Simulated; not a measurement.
System: C$_{2}$H$_{6}$BS (charge 0, doublet). It need not be the lowest isomer of its formula. SMILES: [S]B(C)C
Coordinates optimised at B3LYP-D3(BJ)/def2-TZVP:
```
B
C 1 1.5814
H 2 1.0891 1 115.32
H 2 1.0947 3 108.28 1 -122.52
H 2 1.0947 3 108.28 4 -114.97
C 1 1.5814 2 120.15 3 180.00
H 6 1.0891 1 115.32 2 180.00
H 6 1.0947 7 108.28 1 122.52
H 6 1.0947 7 108.28 8 114.97
S 1 1.7597 2 119.93 3 0.00
```
Charge 0, spin multiplicity 2.


Property: enthalpy of formation at 298 K (from the atomisation energy, B3LYP-D3(BJ)/def2-TZVP harmonic zero-point and thermal terms from the program, and the atoms' enthalpies of formation in the G2/97 table, which holds older values for B and Si; no spin-orbit terms, and no core term in the frozen-core levels), in eV. Valence correlation only, unless marked. UHF or UKS for open shells. Spin-orbit coupling is left out. Non-relativistic. The coupled-cluster limit lacks core correlation, which all-electron functionals hold. CBS(X,Y): correlation extrapolated as X^-3; Hartree-Fock from the larger set.

```csv
level,program,enthalpy of formation at 298 K (eV)
PBE0/def2-TZVP,unnamed code,-0.26
CAM-B3LYP/def2-TZVPD,unnamed code,-0.08
```

Question: Estimate the value at CCSD(T)/CBS(aug-cc-pV(T+d)Z,aug-cc-pV(Q+d)Z) as computed with an electronic-structure code.

Answer: 0.13 eV, so CAM-B3LYP/def2-TZVPD differs from it by -0.21 eV.
